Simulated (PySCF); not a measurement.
**C4H7F: a tour of settings**

Aim: see how C4H7F (`C/C=C\CF`) answers to the choice of functional, basis, grid and SCF options.

Computed with PySCF 2.14.0, with density-fitted response routines of our own, on a single molecule, in the gas phase or a continuum. Atoms are numbered from 0 throughout.

## Step 1: Starting geometry

12 atoms, charge 0, multiplicity 1; geometry from: GFN2-xTB.

Bonds of the start (Å): C0–C1 1.49, C1–C2 1.32, C2–C3 1.50, C3–F4 1.37, C0–H5 1.09, C0–H6 1.09, C0–H7 1.09, C1–H8 1.08, C2–H9 1.08, C3–H10 1.10, C3–H11 1.10.

## Step 2: Nuclear shieldings: PBE0/pcSseg-1

What the job is given:

```
{"job": {"kind": "nmr", "xc": "PBE0", "basis": "pcSseg-1"}, "charge": 0, "multiplicity": 1}
C     -1.468009    -0.078922    -0.669112
C     -0.568642     0.888171     0.027217
C      0.648323     0.631426     0.478495
C      1.347737    -0.689100     0.377541
F      2.557275    -0.639777     1.027150
H     -1.531011     0.172036    -1.728290
H     -1.111721    -1.100730    -0.577819
H     -2.473819    -0.016377    -0.256924
H     -0.970104     1.885292     0.145779
H      1.230763     1.400101     0.965013
H      1.565673    -0.955894    -0.664477
H      0.774732    -1.496912     0.849400
```

Method: GIAO PBE0/pcSseg-1 NMR shielding, non-relativistic, gas phase.

Run with:

```bash
$ OMP_NUM_THREADS=1 python probes_run.py task.json out
```

The driver reads the jobs from task.json and runs them one after another.

Output:

```text
coarse grid: 9776 points
cycle   1  E = -256.0461482223  dE =  4.510e-01  |g| = 5.025e-01  |ddm| = 2.901e+00
cycle   2  E = -256.0275255789  dE =  1.862e-02  |g| = 6.374e-01  |ddm| = 8.631e-01
cycle   3  E = -256.0944480514  dE = -6.692e-02  |g| = 6.662e-02  |ddm| = 4.919e-01
cycle   4  E = -256.0951818173  dE = -7.338e-04  |g| = 3.072e-02  |ddm| = 6.844e-02
cycle   5  E = -256.0953913384  dE = -2.095e-04  |g| = 8.489e-03  |ddm| = 2.741e-02
cycle   6  E = -256.0954063449  dE = -1.501e-05  |g| = 3.099e-03  |ddm| = 8.934e-03
cycle   7  E = -256.0954086639  dE = -2.319e-06  |g| = 2.101e-04  |ddm| = 2.545e-03
final grid: 94040 points
cycle   8  E = -256.1325387891  dE = -2.998e-05  |g| = 7.218e-03  |ddm| = 2.400e-02
cycle   9  E = -256.1325350683  dE =  3.721e-06  |g| = 8.657e-03  |ddm| = 1.214e-02
cycle  10  E = -256.1325514981  dE = -1.643e-05  |g| = 9.929e-04  |ddm| = 6.529e-03
cycle  11  E = -256.1325516464  dE = -1.483e-07  |g| = 1.573e-04  |ddm| = 9.033e-04
cycle  12  E = -256.1325516500  dE = -3.604e-09  |g| = 3.294e-05  |ddm| = 1.074e-04
cycle  13  E = -256.1325516502  dE = -1.785e-10  |g| = 1.833e-05  |ddm| = 4.052e-05
converged SCF energy = -256.1325516502

GIAO shielding tensors (ppm)
atom      isotropic    diamagn.    paramagn.     s11        s22        s33       span
  0 C      169.886     248.766     -78.880    154.886    171.013    183.759     28.873
  1 C       55.871     256.812    -200.942    -56.589     59.901    164.300    220.889
  2 C       48.797     254.539    -205.742    -56.816     71.447    131.759    188.575
  3 C      101.793     244.236    -142.443     70.297     81.210    153.872     83.575
  4 F      431.404     469.883     -38.479    402.575    418.014    473.624     71.049
  5 H       29.950      29.071       0.879     26.259     27.470     36.121      9.862
  6 H       30.239      31.401      -1.162     25.900     30.692     34.124      8.223
  7 H       29.994      28.845       1.149     26.190     27.676     36.116      9.927
  8 H       26.013      31.427      -5.413     23.781     25.860     28.399      4.619
  9 H       25.661      31.240      -5.579     24.114     24.461     28.409      4.295
 10 H       26.202      29.175      -2.973     21.775     27.177     29.654      7.878
 11 H       26.085      29.247      -3.162     21.685     26.667     29.903      8.218
```

It took 9.8 s on 1 thread of Arm Neoverse V2, shared host; peak memory 0.54 GiB.

The references, computed at this level on geometries of the same kind, shield at (ppm): 1H TMS 31.72, 13C TMS 186.9, 19F CFCl3 170.9. Their shielding less the atom's gives the shift. The references are single molecules in the gas phase, so shifts against H2O, NH3, PH3, H3PO4 or CFCl3 are not on the usual liquid scales and can be off by tens of ppm. Atoms listed in one row are averaged.

```csv
atoms,environment,σ (ppm),δ (ppm),δ scaled to CDCl3
C2,alkene CH,48.8,138.1,132.9
C1,alkene CH,55.9,131.1,126.0
C3,allylic sp3 CH2 bonded to F,101.8,85.1,81.2
C0,allylic methyl carbon,169.9,17.0,14.7
H9,hydrogen on an alkene CH,25.66,6.06,5.81
H8,hydrogen on an alkene CH,26.01,5.70,5.48
"H10, H11",hydrogen on an allylic sp3 CH2 bonded to F,26.14,5.57,5.36
"H5, H6, H7",hydrogen on an allylic methyl carbon,30.06,1.66,1.67
F4,fluorine on an sp3 carbon,431.4,-260.5,–
```

The scaled column applies a straight-line fit of computed shieldings to shifts measured in CDCl3, and one for carbons that bear F (root-mean-square error 0.16 ppm for H, 1.9 ppm for C).

The run also stored atomic charges by several schemes (e):

```csv
atoms,Mulliken,IAO,Hirshfeld,ESP fit
C0,-0.23,-0.43,-0.11,-0.12
C1,-0.23,-0.14,-0.04,-0.19
C2,-0.25,-0.18,-0.06,-0.22
C3,0.22,0.04,0.02,0.22
F4,-0.35,-0.33,-0.13,-0.27
```

Mayer bond orders: C0–C1 1.07, C1–C2 1.93, C2–C3 1.03, C3–F4 0.87.

The fields below are evaluated on a grid from the run's orbitals.

Frontier orbitals at PBE0/pcSseg-1, with the share of their density that lies nearest to each atom:

```csv
orbital,energy (eV),lies on
HOMO,-7.31,"C1, C2 about 34 % each"
LUMO,0.32,"C1, C2 about 31 % each; H8, H9 about 8 % each"
```

ELF in a plane through or near 8 of the atoms.

Values, 10 rows by 14 columns:
```
0.00 0.00 0.00 0.00 0.00 0.00 0.00 0.00 0.00 0.00 0.00 0.00 0.00 0.00
0.00 0.00 0.00 0.00 0.00 0.00 0.00 0.00 0.01 0.00 0.00 0.00 0.00 0.00
0.00 0.00 0.00 0.00 0.36 0.97 0.48 0.02 0.96 0.95 0.02 0.00 0.00 0.00
0.00 0.00 0.00 0.04 0.13 0.99 0.82 0.37 0.99 0.96 0.02 0.00 0.00 0.00
0.00 0.00 0.22 0.79 0.26 0.56 0.69 0.84 0.23 0.35 0.11 0.03 0.00 0.00
0.00 0.00 0.47 0.65 0.81 0.43 0.58 0.12 0.65 0.20 0.67 0.18 0.00 0.00
0.00 0.00 0.21 0.53 0.20 0.72 0.20 0.32 0.99 0.64 0.25 0.04 0.00 0.00
0.00 0.00 0.00 0.00 0.03 0.11 0.02 0.23 0.99 0.55 0.02 0.00 0.00 0.00
0.00 0.00 0.00 0.00 0.00 0.00 0.00 0.00 0.01 0.00 0.00 0.00 0.00 0.00
0.00 0.00 0.00 0.00 0.00 0.00 0.00 0.00 0.00 0.00 0.00 0.00 0.00 0.00
```
The map spans 10.9 Å across and 8.7 Å up, centred on the molecule. Atoms in the plane (x, y in Å): C0 (1.6, -0.4), C1 (0.7, 0.8), C2 (-0.6, 0.8), C3 (-1.5, -0.4), F4 (-2.8, -0.1), H6 (1.0, -1.3), H8 (1.2, 1.7), H9 (-1.2, 1.7).

On the surface of density 0.002 e/bohr³ the electrostatic potential runs from -1.12 V near F4 to 0.96 V near H6.

## Step 3: TDDFT and polarisability: PBE0/def2-SVPD

The job, as its differences from that of step 2:

```diff
@@ -1,2 +1,2 @@
-{"job": {"kind": "nmr", "xc": "PBE0", "basis": "pcSseg-1"}, "charge": 0, "multiplicity": 1}
+{"job": {"kind": "uv", "xc": "PBE0", "basis": "def2-SVPD", "nstates": 6, "ntriplets": 2}, "charge": 0, "multiplicity": 1}
 C     -1.468009    -0.078922    -0.669112
```

Level: TDDFT PBE0/def2-SVPD, vertical, gas phase, core orbitals frozen in the response.

Output:

```text
coarse grid: 9776 points
cycle   1  E = -255.9057463576  dE =  4.053e-01  |g| = 4.597e-01  |ddm| = 6.021e+00
cycle   2  E = -255.8854493752  dE =  2.030e-02  |g| = 5.952e-01  |ddm| = 1.398e+00
cycle   3  E = -255.9494288149  dE = -6.398e-02  |g| = 6.842e-02  |ddm| = 6.755e-01
cycle   4  E = -255.9502215686  dE = -7.928e-04  |g| = 2.783e-02  |ddm| = 1.175e-01
cycle   5  E = -255.9503989365  dE = -1.774e-04  |g| = 7.276e-03  |ddm| = 5.079e-02
cycle   6  E = -255.9504092595  dE = -1.032e-05  |g| = 3.368e-03  |ddm| = 1.653e-02
cycle   7  E = -255.9504121345  dE = -2.875e-06  |g| = 1.523e-04  |ddm| = 6.404e-03
final grid: 94040 points
cycle   8  E = -255.9876156844  dE = -3.117e-05  |g| = 7.051e-03  |ddm| = 1.180e-01
cycle   9  E = -255.9876114447  dE =  4.240e-06  |g| = 8.588e-03  |ddm| = 3.359e-02
cycle  10  E = -255.9876280051  dE = -1.656e-05  |g| = 1.024e-03  |ddm| = 1.435e-02
cycle  11  E = -255.9876281877  dE = -1.826e-07  |g| = 1.529e-04  |ddm| = 1.223e-03
cycle  12  E = -255.9876281918  dE = -4.090e-09  |g| = 3.114e-05  |ddm| = 4.745e-04
cycle  13  E = -255.9876281920  dE = -2.169e-10  |g| = 1.311e-05  |ddm| = 1.140e-04
converged SCF energy = -255.9876281920

Static polarisability (au): isotropic 50.924, principal 39.687 47.759 65.327

Singlet excitations
state   eV       nm        f      main configurations
  1   6.8772    180.3   0.00141   H->L+1 0.94
  2   7.2184    171.8   0.37483   H->L 0.94
  3   7.3008    169.8   0.01179   H->L+2 0.93
  4   7.7463    160.1   0.02359   H->L+3 0.96
  5   7.9264    156.4   0.00008   H-1->L 0.97
  6   8.5864    144.4   0.00301   H->L+5 0.46, H->L+4 0.36, H->L+6 0.14

Triplet excitations (Tamm-Dancoff, eV): 4.3057 6.7544
```

Wall time 14 s (1 thread of Arm Neoverse V2, shared host); peak memory 0.67 GiB.

The orbitals next to the gap, with their largest atomic shares:

```csv
orbital,eV,atoms
HOMO−3,-10.65,"C0 24 %, C2 20 %, C1 17 %"
HOMO−2,-10.09,"F4 54 %, C3 19 %, H10 8 %"
HOMO−1,-9.42,"F4 22 %, C3 18 %, C2 16 %"
HOMO,-7.34,"C2 34 %, C1 34 %, C3 8 %"
LUMO,0.23,"C2 33 %, C1 31 %, C3 9 %"
LUMO+1,0.76,"C0 26 %, C1 11 %, C3 11 %"
LUMO+2,1.23,"C3 23 %, H8 13 %, F4 12 %"
```

With each of the 6 states as a Gaussian band of 0.4 eV half-width at 1/e, the curve within the window shown has maxima at 172 nm (ε 16,000) L/(mol cm). Beyond the last state computed it falls off for lack of states. The curve at chosen wavelengths:

```csv
nm,ε (L/mol/cm)
140,70
142,102
145,135
147,151
149,192
151,296
154,675
156,1173
158,1998
161,4187
163,6421
165,9145
167,11963
170,15129
172,15835
174,15224
176,13504
179,9804
181,7262
183,5047
186,2620
188,1583
190,911
192,501
195,190
197,95
```

Leading natural transition orbitals of singlet state 2: the hole lies on C1, C2 about 29 % each; H10, H11 about 8 % each; the particle on C1, C2 about 25 % each; H8, H9 about 10 % each; H10 8 %.

Leading natural transition orbitals of singlet state 1: the hole lies on C1, C2 about 34 % each; the particle on H5, H7 about 17 % each; H6, H8 about 12 % each; H10, H11 about 10 % each.

Further results of this job:

```csv
property,computed
dipole moment (D),2.21
polarisability (Å³),7.55
HOMO–LUMO gap (eV),7.57
−ε(HOMO) (eV),7.34
```

## Step 4: Shielding tensors: OPBE/pcSseg-1

The job, as its differences from that of step 3:

```diff
@@ -1,2 +1,2 @@
-{"job": {"kind": "uv", "xc": "PBE0", "basis": "def2-SVPD", "nstates": 6, "ntriplets": 2}, "charge": 0, "multiplicity": 1}
+{"job": {"kind": "nmr", "xc": "OPBE", "basis": "pcSseg-1", "pop": false, "scf": {"damp": 0.3}}, "charge": 0, "multiplicity": 1}
 C     -1.468009    -0.078922    -0.669112
```

Method: GIAO OPBE/pcSseg-1 NMR shielding, non-relativistic, gas phase.

Output:

```text
damping 0.30 in the first 6 cycles
final grid: 94040 points
cycle   1  E = -256.2308538463  dE =  3.369e-01  |g| = 5.702e-01  |ddm| = 2.946e+00
cycle   2  E = -256.2687509644  dE = -3.790e-02  |g| = 4.249e-01  |ddm| = 8.350e-01
cycle   3  E = -256.2773659777  dE = -8.615e-03  |g| = 3.650e-01  |ddm| = 5.776e-01
cycle   4  E = -256.2733293527  dE =  4.037e-03  |g| = 3.776e-01  |ddm| = 5.326e-01
cycle   5  E = -256.2561273737  dE =  1.720e-02  |g| = 4.499e-01  |ddm| = 6.017e-01
cycle   6  E = -256.0581830147  dE =  1.979e-01  |g| = 1.005e+00  |ddm| = 1.116e+00
cycle   7  E = -255.3515620314  dE =  7.066e-01  |g| = 1.948e+00  |ddm| = 2.256e+00
cycle   8  E = -256.2997617165  dE = -9.482e-01  |g| = 1.046e-01  |ddm| = 1.588e+00
cycle   9  E = -256.2991257735  dE =  6.359e-04  |g| = 1.131e-01  |ddm| = 1.842e-01
cycle  10  E = -256.3017010056  dE = -2.575e-03  |g| = 1.530e-02  |ddm| = 1.088e-01
cycle  11  E = -256.3017598437  dE = -5.884e-05  |g| = 5.123e-03  |ddm| = 1.736e-02
cycle  12  E = -256.3017662347  dE = -6.391e-06  |g| = 8.335e-04  |ddm| = 5.434e-03
cycle  13  E = -256.3017664039  dE = -1.692e-07  |g| = 1.274e-04  |ddm| = 1.129e-03
cycle  14  E = -256.3017664072  dE = -3.240e-09  |g| = 4.996e-05  |ddm| = 1.593e-04
cycle  15  E = -256.3017664078  dE = -5.967e-10  |g| = 1.145e-05  |ddm| = 4.578e-05
converged SCF energy = -256.3017664078

GIAO shielding tensors (ppm)
atom      isotropic    diamagn.    paramagn.     s11        s22        s33       span
  0 C      169.824     249.208     -79.384    154.505    170.921    184.045     29.540
  1 C       63.394     255.940    -192.546    -37.894     64.862    163.215    201.109
  2 C       55.993     253.575    -197.581    -39.320     74.528    132.772    172.092
  3 C      102.718     244.811    -142.093     71.585     83.010    153.559     81.974
  4 F      417.902     468.913     -51.011    389.003    407.795    456.908     67.904
  5 H       29.893      29.051       0.842     26.311     27.508     35.859      9.548
  6 H       30.149      31.382      -1.233     25.973     30.564     33.910      7.936
  7 H       29.944      28.845       1.099     26.283     27.717     35.834      9.551
  8 H       25.935      31.580      -5.646     23.823     25.856     28.126      4.303
  9 H       25.533      31.475      -5.942     23.988     24.514     28.097      4.109
 10 H       26.031      29.178      -3.147     21.669     26.894     29.532      7.863
 11 H       25.913      29.262      -3.349     21.569     26.390     29.780      8.212
```

Wall time 11 s (1 thread of Arm Neoverse V2, shared host); peak memory 0.48 GiB.

This run: δ C2 131.5, C1 124.1, C3 84.8, C0 17.7, H9 6.14, H8 5.74 ppm.

## Step 5: Ultraviolet spectrum: PBE0/def2-SVPD in benzene

The job, as its differences from that of step 4:

```diff
@@ -1,2 +1,2 @@
-{"job": {"kind": "nmr", "xc": "OPBE", "basis": "pcSseg-1", "pop": false, "scf": {"damp": 0.3}}, "charge": 0, "multiplicity": 1}
+{"job": {"kind": "uv", "xc": "PBE0", "basis": "def2-SVPD", "solvent": "benzene", "nstates": 25, "ntriplets": 0, "tda": true, "scf": {"conv": 1e-06}}, "charge": 0, "multiplicity": 1}
 C     -1.468009    -0.078922    -0.669112
```

With the program's defaults for keys left out, this is: TDA PBE0/def2-SVPD, vertical, IEF-PCM benzene (non-equilibrium linear response), core orbitals frozen in the response.

Output:

```text
final grid: 94040 points
cycle   1  E = -255.9471238816  dE =  4.046e-01  |g| = 4.544e-01  |ddm| = 6.070e+00
cycle   2  E = -255.9280871864  dE =  1.904e-02  |g| = 5.840e-01  |ddm| = 1.332e+00
cycle   3  E = -255.9890878620  dE = -6.100e-02  |g| = 6.613e-02  |ddm| = 6.499e-01
cycle   4  E = -255.9898449636  dE = -7.571e-04  |g| = 2.568e-02  |ddm| = 1.102e-01
cycle   5  E = -255.9899974696  dE = -1.525e-04  |g| = 6.097e-03  |ddm| = 4.640e-02
cycle   6  E = -255.9900043538  dE = -6.884e-06  |g| = 2.996e-03  |ddm| = 1.392e-02
cycle   7  E = -255.9900066129  dE = -2.259e-06  |g| = 1.265e-04  |ddm| = 5.553e-03
cycle   8  E = -255.9900066161  dE = -3.210e-09  |g| = 7.305e-05  |ddm| = 4.414e-04
converged SCF energy = -255.9900066161

Static polarisability (au): isotropic 57.425, principal 44.740 53.815 73.720

Singlet excitations
state   eV       nm        f      main configurations
  1   6.9030    179.6   0.00284   H->L+1 0.93
  2   7.2853    170.2   0.01104   H->L+2 0.91
  3   7.3952    167.7   0.59511   H->L 0.89
  4   7.7134    160.7   0.03559   H->L+3 0.95
  5   7.9368    156.2   0.00033   H-1->L 0.97
  6   8.6322    143.6   0.00353   H->L+5 0.68, H->L+6 0.15, H->L+4 0.14
  7   8.7027    142.5   0.00409   H->L+4 0.81, H->L+5 0.14
  8   8.7759    141.3   0.06349   H->L+6 0.79, H->L+5 0.15
  9   9.0086    137.6   0.02178   H->L+7 0.76, H-3->L 0.09
 10   9.0684    136.7   0.00135   H-3->L 0.84, H->L+7 0.08
 11   9.1051    136.2   0.00175   H-1->L+1 0.82
 12   9.2635    133.8   0.12791   H-2->L 0.71, H->L+8 0.11, H-1->L+2 0.10
 13   9.3321    132.9   0.03313   H-1->L+2 0.80, H-2->L 0.13
 14   9.3661    132.4   0.01040   H->L+8 0.84
 15   9.6488    128.5   0.00408   H-4->L 0.96
 16   9.7077    127.7   0.01955   H-2->L+1 0.55, H-2->L+2 0.39
 17   9.8200    126.3   0.01689   H-1->L+3 0.93
 18  10.0679    123.1   0.00305   H-2->L+2 0.46, H-2->L+1 0.41
 19  10.1188    122.5   0.00788   H->L+9 0.95
 20  10.2020    121.5   0.08318   H-3->L+1 0.84
 21  10.2039    121.5   0.00834   H->L+10 0.84
 22  10.4968    118.1   0.00781   H->L+11 0.89
 23  10.5663    117.3   0.01200   H-4->L+1 0.59, H-1->L+4 0.14, H-1->L+5 0.13
 24  10.6551    116.4   0.01988   H-2->L+3 0.41, H->L+12 0.29
 25  10.6626    116.3   0.00943   H-3->L+2 0.37, H-1->L+5 0.16, H-2->L+3 0.13
```

Run time: 13 s. Hardware: 1 thread of Arm Neoverse V2, shared host; peak memory 0.76 GiB.

This run: HOMO -7.25 eV, LUMO 0.32 eV; lowest singlet 6.90 eV.

(Part 1 of 2 ends here.)
